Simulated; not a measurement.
**Abstraction of H: B2NH5 + C4H7 → B2NH4 + C4H8**

Species: B2NH5 `BNB`, singlet; C4H7 (cyclobutyl radical) `[CH]1CCC1`, doublet; B2NH4 `B[N]B`, doublet; C4H8 (cyclobutane) `C1CCC1`, singlet. A radical takes H: the energy is the difference in strength between the N–H bond broken and the C–H bond made.

Shapes, held fixed at every level: PBE0-D4/def2-TZVP. Programs: an electronic-structure code. The zero-point and thermal change to 298 K, harmonic and unscaled (PBE0-D4/def2-TZVP), is -2.4 kJ/mol.

| level | kind | ΔH(298 K) (kJ/mol) | less CCSD(T)/CBS estimate | core time (sum over the molecules) |
| --- | --- | --- | --- | --- |
| HF/def2-SVP | Hartree–Fock | +11.0 | -2.2 | – |
| PBE-D4/def2-TZVPP | GGA | -10.0 | -23.2 | 19 s |
| B3LYP-D4/def2-TZVPP | global hybrid | -3.6 | -16.8 | 26 s |
| r2SCAN0-D4/def2-TZVPP | global hybrid | +4.8 | -8.4 | 35 s |
| CCSD(T)/def2-SVP | coupled cluster or CI | +2.9 | -10.3 | 38 s |
| CCSD(T)/def2-TZVPP | coupled cluster or CI | +9.7 | -3.5 | 34 min |
| CCSD(T)/CBS estimate | coupled cluster or CI | +13.2 | 0.0 | 37 min |

The highest level, CCSD(T)/CBS estimate, gives ΔH(298 K) = +13.2 kJ/mol; the levels span -10.0 to +13.2. They disagree on the sign: 5 of 7 are positive. The column of differences is taken from that level and isn't an error. No measured value is set beside it here. Open shells run unrestricted unless RO is named. The CBS estimate extrapolates MP2 from def2-TZVPP and def2-QZVPP and adds CCSD(T) − MP2 in the triple-zeta set, cores frozen. Core time is wall time times threads, on shared x86 and Arm servers, and rough.

Cost: 23 of the runs behind this (inputs of 7 to 12 atoms) took 0.5 s to 2.1 min of wall time each (median 3.3 s), on 2 to 4 threads of Arm Neoverse V1 (where recorded). Among them: CCSD(T)/def2-SVP single point (4 runs), 0.5 to 8.5 s each; PBE0-D4/def2-TZVP vibrational analysis (4 runs), 24 s to 2.1 min each. Each time covers all that its run computed. Some hosts were shared with other jobs. The program was a development build.
